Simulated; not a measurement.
**Molecular dynamics, step by step**

C$_{3}$H$_{3}$FN (charge -1), singlet, PBE0-D4/def2-SVPD. Settings (timestep in fs, temperature in K; T counts 18 degrees of freedom):

```yaml
hamiltonian: {xc: pbe0, dispersion: d4}
md: {n_steps: 40, timestep: 0.5, temperature: 700, ensemble: nve, seed: 926, initial_velocities: maxwell_boltzmann}
```

Start:

F1  (-0.209, 0.262, -1.978)
C2  (-0.345, 0.660, -0.520)
C3  (0.517, -0.009, 0.403)
C4  (0.171, -1.214, 0.999)
N5  (-0.120, -2.215, 1.532)
H6  (-1.406, 0.465, -0.346)
H7  (-0.157, 1.735, -0.596)
H8  (1.548, 0.316, 0.506)
(Å)

```tsv
step	time (fs)	potential energy less the start (meV)	kinetic energy (meV)	T (K)
0	0.00	0.0	542.9	700
2	1.00	37.2	506.5	653
4	2.00	136.1	408.9	527
6	3.00	217.9	327.7	423
8	4.00	245.0	300.3	387
10	5.00	237.9	306.5	395
12	6.00	248.5	295.2	381
14	7.00	312.9	231.4	298
16	8.00	392.4	153.6	198
18	9.00	392.7	153.3	198
20	10.00	310.6	233.4	301
22	11.00	253.5	289.8	374
24	12.00	274.0	270.3	348
26	13.00	321.6	223.7	288
28	14.00	335.3	210.0	271
30	15.00	306.5	238.3	307
32	16.00	269.9	274.1	353
34	17.00	273.7	269.8	348
36	18.00	336.6	207.9	268
38	19.00	400.3	145.7	188
40	20.00	381.3	164.2	212
```

Step 32, positions (Å) and forces (eV/Å):

| atom | x | y | z | Fx | Fy | Fz |
| --- | --- | --- | --- | --- | --- | --- |
| F1 | -0.178 | 0.212 | -1.962 | -0.451 | 0.593 | 0.558 |
| C2 | -0.369 | 0.710 | -0.465 | -0.233 | -0.283 | -0.078 |
| C3 | 0.539 | 0.013 | 0.415 | -0.030 | 0.965 | -0.929 |
| C4 | 0.100 | -1.210 | 0.937 | 1.301 | 0.827 | 0.149 |
| N5 | -0.094 | -2.203 | 1.519 | -0.590 | -0.970 | 0.279 |
| H6 | -1.404 | 0.384 | -0.197 | 0.359 | 0.448 | -0.558 |
| H7 | -0.315 | 1.838 | -0.612 | 0.241 | -1.260 | 0.090 |
| H8 | 1.622 | 0.170 | 0.195 | -0.597 | -0.319 | 0.490 |

Step 36, positions (Å) and forces (eV/Å):

```tsv
atom	x	y	z	Fx	Fy	Fz
F1	-0.177	0.208	-1.958	-0.404	0.693	0.593
C2	-0.359	0.716	-0.467	-1.406	-2.841	0.548
C3	0.527	0.006	0.419	-1.169	1.388	-0.926
C4	0.109	-1.206	0.937	1.065	0.794	0.014
N5	-0.094	-2.195	1.510	-0.685	-1.600	0.654
H6	-1.411	0.385	-0.185	0.802	0.613	-0.758
H7	-0.314	1.776	-0.568	0.450	1.087	-0.384
H8	1.548	0.164	0.166	1.346	-0.134	0.259
```

Step 38, positions (Å) and forces (eV/Å):

| atom | x | y | z | Fx | Fy | Fz |
| --- | --- | --- | --- | --- | --- | --- |
| F1 | -0.178 | 0.207 | -1.956 | -0.378 | 0.721 | 0.591 |
| C2 | -0.356 | 0.716 | -0.468 | -1.557 | -3.690 | 0.591 |
| C3 | 0.520 | 0.003 | 0.420 | -1.324 | 1.545 | -0.882 |
| C4 | 0.114 | -1.203 | 0.937 | 0.856 | 0.472 | 0.123 |
| N5 | -0.094 | -2.193 | 1.507 | -0.663 | -1.622 | 0.674 |
| H6 | -1.404 | 0.395 | -0.189 | 0.612 | 0.536 | -0.717 |
| H7 | -0.307 | 1.754 | -0.550 | 0.539 | 2.091 | -0.544 |
| H8 | 1.525 | 0.159 | 0.156 | 1.915 | -0.053 | 0.165 |

Last step (40):

```xyz
8
angstrom
F -0.1779 0.2058 -1.9537
C -0.3539 0.7130 -0.4682
C 0.5120 0.0026 0.4208
C 0.1201 -1.1993 0.9375
N -0.0952 -2.1917 1.5038
H -1.3915 0.4090 -0.2000
H -0.2947 1.7511 -0.5379
H 1.5207 0.1529 0.1480
```

Hardware: 4 CPU threads of an Arm Neoverse V1, shared host. Wall time about 54 s.
